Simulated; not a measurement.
in.yaml

```yaml
crystal:
  periodic: [false, false, false]
  atoms:
    - {symbol: Si, position_ang: [0.000000, 0.000000, 0.000000]}
    - {symbol: Br, position_ang: [0.000000, 0.000000, 2.143900]}
basis:
  gaussian: {orbitals: def2-SVP}
total_charge: 1
magnetization: {spin_polarized: false, initial_magnetization: 2}
hamiltonian: {xc: hf}
output: {orbitals: {seedname: orbitals}}
```

```sh
$ dft run in.yaml --threads 1 --pin off --events-out ev --progress --plain --max-ram 2393MiB
```

Output:

```
469 factors; integrals over basis functions are off by at most 1.1e-3 eV
mean field evaluation 1: about -77837.9883 eV, gradient 1.9e1 eV
mean field evaluation 2: about -77838.0142 eV, gradient 1.9e1 eV
mean field evaluation 4: about -77839.7528 eV, gradient 1.9e0 eV
mean field evaluation 8: about -77839.8675 eV, gradient 3.8e-1 eV
mean field evaluation 16: about -77810.6674 eV, gradient 1.5e2 eV
mean field evaluation 32: about -77838.5813 eV, gradient 5.2e-1 eV
mean field evaluation 64: about -77838.5854 eV, gradient 1.5e-1 eV
mean field -77839.87133258 eV, -2860.5625097124 hartree, gradient 1.1e-5 eV, S^2 2.000000; 0 other end points of the search recorded, 0 dependent functions left out
reference -77839.87133258 eV, -2860.5625097124 hartree; 25, 23 occupied and 25, 27 virtual orbitals, 469 factors
Total energy: -77839.87133258 eV, -2860.5625097124 hartree
```

Ran on 1 thread of Arm Neoverse V1, shared host: 1.1 s wall, 0.09 GiB peak host memory.
